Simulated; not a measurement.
A nudged elastic band was laid between two geometries of CH7Si2 (10 atoms, charge -1, multiplicity 1).

Theory: RKS PBE0-D4/def2-SVP.

```yaml
movable_images: 5
climbing_image: yes
spring: 5.0 eV/Å²
optimiser: quadratic models (default)
start_path: IDPP
force_threshold: 0.03 eV/Å
iteration_limit: 60
end_points: relaxed
```

Image 0:

```xyz
10
Properties=species:S:1:pos:R:3
Si -1.122 0.842 -0.729
C 0.084 -0.466 -0.586
Si 1.103 -0.745 0.853
H -2.575 0.457 -1.034
H -0.931 1.911 -1.815
H -1.234 1.660 0.540
H 0.226 -1.131 -1.452
H 1.036 -2.119 1.531
H 0.786 0.218 1.976
H 2.628 -0.628 0.716
```

Image 6:

```xyz
10
Properties=species:S:1:pos:R:3
Si -0.660 1.244 -0.716
C 0.412 -0.180 -0.608
Si 0.565 -1.212 0.841
H -1.644 1.313 0.432
H -1.538 1.352 -1.965
H -0.063 2.659 -0.724
H 1.107 -0.360 -1.440
H 0.502 -2.726 0.625
H -0.522 -0.942 1.860
H 1.841 -1.148 1.695
```

Task: Which bonds break or form, and what moves?

Result: No bond is made or broken. The dihedral H6–Si1–C2–H7 goes from 179 to -64°.

Task: What energy profile does the band end with?

Result: The forces met the threshold. The highest image is number 3 of 0 to 6, 0.054 eV above the ends, which have the same energy within 2 meV. A vibrational analysis at the climbing image gives one clearly imaginary mode, 147i cm⁻¹: a first-order saddle point. Limits of this set-up: an anion without diffuse functions, the dipole of an ion depends on the origin.

| image | path coordinate (Å) | energy (eV) | dihedral H6–Si1–C2–H7 (°) |
| --- | --- | --- | --- |
| 0 | 0.00 | 0.000 | 179 |
| 1 | 0.69 | 0.010 | -165 |
| 2 | 1.37 | 0.036 | -147 |
| 3 | 2.06 | 0.054 | -122 |
| 4 | 2.70 | 0.040 | -97 |
| 5 | 3.34 | 0.013 | -79 |
| 6 | 3.98 | 0.001 | -64 |

Task: What is the geometry of the highest image?

Result: 
```xyz
10
Properties=species:S:1:pos:R:3
Si -0.912 1.068 -0.718
C 0.297 -0.246 -0.618
Si 0.855 -1.031 0.884
H -2.358 0.801 -0.290
H -1.087 1.557 -2.146
H -0.664 2.367 0.052
H 0.725 -0.563 -1.578
H 0.719 -2.553 1.006
H 0.105 -0.518 2.098
H 2.321 -0.882 1.310
```

Task: What are the harmonic wavenumbers there?

Result: 147i, 86, 163, 277, 593, 611, 671, 695, 815, 914, 918, 919, 948, 967, 1011, 1046, 1117, 1962, 1974, 2018, 2037, 2090, 2111, 3158 cm⁻¹.

Run time: 97 s on 1 thread of Arm Neoverse V1 (shared host), peak memory 0.16 GiB.
